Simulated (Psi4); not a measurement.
**BH2O (SMILES [BH]O): USCAN/6-311+G(d,p) (sweep point 7)**

Aim: the vertical ionisation energy of BH2O at USCAN/6-311+G** (sweep point 7), from 2 runs. 

The results are computed with Psi4 1.11.

## (1) The molecule

BH2O: 4 atoms, total charge 0, spin state doublet. As SMILES, `[BH]O`. The shape is that of a PBE0-D4/def2-TZVP optimisation.

Bond lengths: B1–O2 1.333 Å, B1–H3 1.201 Å, O2–H4 0.961 Å. Angles: B1–O2–H4 114.6°, O2–B1–H3 121.0°.

## (2) The energy at USCAN/6-311+G(d,p) (sweep point 7)

input.inp reads:

```
memory 1600 mb

molecule {
  0 2
  B     -0.006100    -0.485500     0.388300
  O      0.119700     0.544500    -0.448600
  H     -1.064200    -1.032400     0.540300
  H      1.006100     0.913200    -0.500300
  units angstrom
  symmetry c1
}

set basis 6-311+G**
set reference uks
set puream true
set scf_type pk
set dft_radial_points 99
set dft_spherical_points 590
set maxiter 150

energy('scan')
```

Started as:

```sh
$ psi4 input.inp input.out -n 1
```

input.out (excerpt; [...] marks lines left out):

```text
[...]
  Running in c1 symmetry.
[...]
  Nuclear repulsion =   25.941696431051930
[...]
  Multiplicity = 2
[...]
  Nalpha       = 8
  Nbeta        = 7
[...]
    Number of basis functions: 56
[...]
   @UKS iter   1:  -101.03109716243627   -3.25692e-01   1.29265e-02 DIIS/ADIIS
[...]
   @UKS iter   9:  -101.22531400051666   -4.18895e-09   2.96313e-07 DIIS
[...]
   @S^2 Observed:                7.525972337E-01
[...]
    Orbital Energies [Eh]
    ---------------------
    Alpha Occupied:
       1A    -18.994334     2A     -6.672867     3A     -1.030686
       4A     -0.564054     5A     -0.408616     6A     -0.387541
       7A     -0.362597     8A     -0.174549
    Alpha Virtual:
       9A     -0.054825    10A      0.001539    11A      0.054961
      12A      0.069640    13A      0.076979    14A      0.134632
      15A      0.154247    16A      0.177187    17A      0.214202
      18A      0.221641    19A      0.236896    20A      0.280503
      21A      0.361004    22A      0.395413    23A      0.420165
      24A      0.508885    25A      0.550194    26A      0.629739
[...]
  @UKS Final Energy:  -101.22531400051666
   => Energetics <=
    Nuclear Repulsion Energy =             25.9416964310519305
    One-Electron Energy =                -188.6939840613486581
    Two-Electron Energy =                  74.8665674652397257
    DFT Exchange-Correlation Energy =     -13.3395938354596524
    Empirical Dispersion Energy =           0.0000000000000000
    VV10 Nonlocal Energy =                  0.0000000000000000
    Total Energy =                       -101.2253140005166614
[...]
 Multipole Moments:
 ------------------------------------------------------------------------------------
     Multipole            Electronic (a.u.)      Nuclear  (a.u.)        Total (a.u.)
 ------------------------------------------------------------------------------------
 L = 1.  Multiply by 2.5417464519 to convert [e a0] to [Debye]
 Dipole X            :          0.5538351           -0.1051617            0.4486734
 Dipole Y            :          0.0759635            0.2503438            0.3263073
 Dipole Z            :          0.0989742           -0.2436892           -0.1447150
 Magnitude           :                                                    0.5733469
[...]
```

It took 15 s on 1 thread of Intel Xeon Platinum 8375C at 2.90GHz (Ice Lake), shared host; peak memory 1.1 GiB.

## (3) The singlet cation

input.dat reads:

```
memory 1.6 GB

molecule system {
  1 1
  B     -0.006100    -0.485500     0.388300
  O      0.119700     0.544500    -0.448600
  H     -1.064200    -1.032400     0.540300
  H      1.006100     0.913200    -0.500300
  symmetry c1
}

set {
  basis 6-311+G**
  puream true
  scf_type pk
  dft_radial_points 99
  dft_spherical_points 590
}

E = energy('scan')
```

Started as:

```sh
$ psi4 -n 1 input.dat output.dat
```

output.dat (excerpt; [...] marks lines left out):

```text
[...]
  Running in c1 symmetry.
[...]
  Nuclear repulsion =   25.941696431051930
[...]
  Multiplicity = 1
[...]
  Nalpha       = 7
  Nbeta        = 7
[...]
    Number of basis functions: 56
[...]
   @RKS iter   1:  -100.73985553982001   -3.44501e-02   1.22200e-02 ADIIS/DIIS
[...]
   @RKS iter   9:  -100.90927375698080   -1.95639e-09   1.42886e-07 DIIS
[...]
    Orbital Energies [Eh]
    ---------------------
    Doubly Occupied:
       1A    -19.316362     2A     -7.066081     3A     -1.339833
       4A     -0.866753     5A     -0.707321     6A     -0.697066
       7A     -0.662453
[...]
  @RKS Final Energy:  -100.90927375698080
   => Energetics <=
    Nuclear Repulsion Energy =             25.9416964310519305
    One-Electron Energy =                -183.9205516876211846
    Two-Electron Energy =                  70.0724909016826274
    DFT Exchange-Correlation Energy =     -13.0029094020941578
    Empirical Dispersion Energy =           0.0000000000000000
    VV10 Nonlocal Energy =                  0.0000000000000000
    Total Energy =                       -100.9092737569807952
[...]
 Multipole Moments:
 ------------------------------------------------------------------------------------
     Multipole            Electronic (a.u.)      Nuclear  (a.u.)        Total (a.u.)
 ------------------------------------------------------------------------------------
 L = 1.  Multiply by 2.5417464519 to convert [e a0] to [Debye]
 Dipole X            :          0.7661654           -0.1051617            0.6610038
 Dipole Y            :         -0.8873714            0.2503438           -0.6370276
 Dipole Z            :          0.9789625           -0.2436892            0.7352733
 Magnitude           :                                                    1.1761620
[...]
```

Wall time 9.3 s (1 thread of Intel Xeon Platinum 8375C at 2.90GHz (Ice Lake), shared host); peak memory 1.1 GiB.

## (4) Outcome

At USCAN/6-311+G** (sweep point 7):

```
                                          quantity          value
                        doublet BH2O: total energy  -101.22531 Eh
                       doublet BH2O: dipole moment         1.46 D
  doublet BH2O: HOMO energy (highest over α and β)       -4.75 eV
   doublet BH2O: LUMO energy (lowest over α and β)       -1.53 eV
                                doublet BH2O: ⟨S²⟩          0.753
                      singlet cation: total energy  -100.90927 Eh
                       singlet cation: HOMO energy      -18.03 eV
                       singlet cation: LUMO energy      -11.97 eV
                     singlet cation: HOMO–LUMO gap        6.06 eV
vertical ionisation energy (to the singlet cation)       8.600 eV
```

In words: The vertical ionisation energy comes to 8.60 eV (830 kJ/mol). Only the singlet of the ionised species was computed; a triplet could lie lower.
